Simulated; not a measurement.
The input, for the program:

```yaml
crystal:
  periodic: [false, false, false]
  atoms:
    - {symbol: Si, position_ang: [0.000000, 0.000000, 0.327533]}
    - {symbol: Mg, position_ang: [0.000000, 0.000000, -2.151667]}
    - {symbol: H, position_ang: [0.000000, 0.000000, 1.824133]}
basis:
  gaussian: {orbitals: 6-31G}
magnetization: {spin_polarized: false, initial_magnetization: 3}
hamiltonian: {pseudopotentials: {relativity: scalar}}
correlation: {method: sc_nevpt2, electrons: valence, active_space: {window: {electrons: 5, orbitals: 4}}}
accuracy: high
```

```sh
$ dft run in.yaml --threads 1 --pin off --events-out ev --progress --plain --max-ram 2393MiB
```

Output:

```
574 factors; integrals over basis functions are off by at most 3.6e-9 eV
mean field evaluation 1: about -13328.2464 eV, gradient 5.7e0 eV
mean field evaluation 2: about -13328.2628 eV, gradient 5.7e0 eV
mean field evaluation 4: about -13328.9581 eV, gradient 8.3e-1 eV
mean field evaluation 8: about -13328.9832 eV, gradient 6.4e-4 eV
mean field -13328.98316023 eV, -489.8310964291 hartree, gradient 2.5e-8 eV, S^2 3.750000; 0 other end points of the search recorded, 0 dependent functions left out
reference -13328.98316023 eV, -489.8310964291 hartree; 15, 12 occupied and 13, 16 virtual orbitals, 574 factors
state -13328.98316023 eV, -489.8310964291 hartree
state -13328.98316023 eV, -489.8310964291 hartree; corrected -13330.09615996 eV, -489.8719984147 hartree
WARN: 1 active orbitals are nearly empty or full. The corrections depend on them more than the energy does, and are more stable in an active space without them
Total energy: -13330.09615996 eV, -489.8719984147 hartree
Relativity: scalar
```

Ran on 1 thread of Arm Neoverse V1, shared host: 0.75 s wall, 0.07 GiB peak host memory.
